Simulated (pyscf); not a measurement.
**Four-centre exchange: `[NH]=[SiH][Cl]` + `[FH]` → `[NH]=[SiH][F]` + `[ClH]`**

Gas phase, singlet surface, charge 0. Bonds broken: Si2–Cl3, F6–H7. Bonds formed: Si2–F6, Cl3–H7. Single points on ωB97X-D3(BJ)/def2-SVP structures (PySCF, gas phase). Correlated levels are frozen-core, on RHF or UHF. ΔMP2 is the change of the MP2 total energy from the triple- to the quadruple-zeta basis.

Transition state (Å):

```xyz
7

N      0.1539     1.3729    -0.0653
Si     0.0698    -0.1882    -0.0908
Cl    -1.9546    -1.3586     0.1821
H     -0.2175     2.1155     0.5084
H      0.7299    -1.0480    -1.0753
F      0.2720    -1.2091     1.4192
H     -0.8234    -1.5644     1.2133
```

One imaginary mode, 737i cm⁻¹; descent along it reached the two sides named, in the forms told below.

| bond | change | reactant side (Å) | saddle | product side |
|---|---|---|---|---|
| Si2–Cl3 | breaks | 2.092 | 2.354 | 3.0 |
| F6–H7 | breaks | 0.933 | 1.170 | 2.300 |
| Si2–F6 | forms | 2.449 | 1.834 | 1.634 |
| Cl3–H7 | forms | 2.419 | 1.544 | 1.287 |

Electronic energies relative to the separated reactants (eV):

```csv
level,barrier,reaction energy,reverse barrier
ωB97X-D3(BJ)/def2-TZVP,0.30,-0.33,0.63
PBE/def2-TZVP,0.10,-0.37,0.46
r²SCAN/def2-TZVP,0.12,-0.41,0.52
B3LYP-D3(BJ)/def2-TZVP,0.27,-0.42,0.69
PBE0-D3(BJ)/def2-TZVP,0.20,-0.33,0.53
M06-2X/def2-TZVP,0.24,-0.43,0.66
ωB97M-D3(BJ)/def2-TZVP,0.26,-0.44,0.70
HF/def2-TZVP,0.89,-0.52,1.41
MP2/def2-QZVPP,0.34,-0.34,0.68
CCSD/def2-TZVPP,0.51,-0.42,0.93
CCSD(T)/def2-TZVPP,0.42,-0.39,0.82
CCSD(T)/def2-TZVPP + ΔMP2(QZVPP),0.41,-0.38,0.79
```

With CCSD(T)/def2-TZVPP + ΔMP2(QZVPP) energies and thermal terms (ideal gas, 1 atm, RRHO with modes under 100 cm⁻¹ raised to 100, one conformer, R ln 2 for chiral ones without a mode under 150 cm⁻¹), in eV:

```csv
T (K),ΔH‡,ΔG‡,ΔH,ΔG
298,0.34,0.77,-0.42,-0.43
600,0.33,1.21,-0.43,-0.43
900,0.34,1.64,-0.43,-0.43
1200,0.36,2.08,-0.43,-0.43
```

On the reactant side the descent ends in a complex, 0.19 eV under the separated species and 0.49 eV under the saddle at ωB97X-D3(BJ)/def2-TZVP. On the product side the descent ends in a complex, 0.19 eV under the separated species and 0.82 eV under the saddle at ωB97X-D3(BJ)/def2-TZVP. HN=SiH–Cl lies 1.14 eV over its isomer H₂N–Si:–Cl [singlet] (electronic energy, ωB97M-D3(BJ)). HN=SiH–F lies 1.12 eV over its isomer H₂N–Si:–F [singlet] (electronic energy, ωB97M-D3(BJ)). One saddle was located; it need not be the lowest between these sides. The CCSD(T) − MP2 part came from the unnamed code, without density fitting, on the same reference.
